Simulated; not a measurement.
For Bi (model structure, started from the hcp type, P6₃/mmc, No. 194, 2 atoms in the cell), PBE (plane waves, PAW) gives:

| Item | Result |
|---|---|
| equilibrium lattice constant a | 3.525 Å |
| c axis length | 5.894 Å |

Question: What does r²SCAN (PAW) give for the same quantities?

Answer: 
- lattice constant a: 3.501 Å (decreases by 0.7 %)
- lattice parameter c: 5.887 Å (shrinks by 0.1 %)

Changes are worked out from the printed values.

Unless a cell is named, each level is at its own relaxed cell (PBE 31.71, r²SCAN 31.25 Å³/atom).

Levels without +SOC leave out spin–orbit coupling, which shifts energies and cells of such heavy elements.

The program's density-functional and Hartree–Fock values are scalar-relativistic unless marked +SOC, with PAW data made under PBE.

A model structure was made by putting elements into a prototype or built by hand; it is no filed structure, need not be a known phase, and can be a saddle point held by its symmetry.
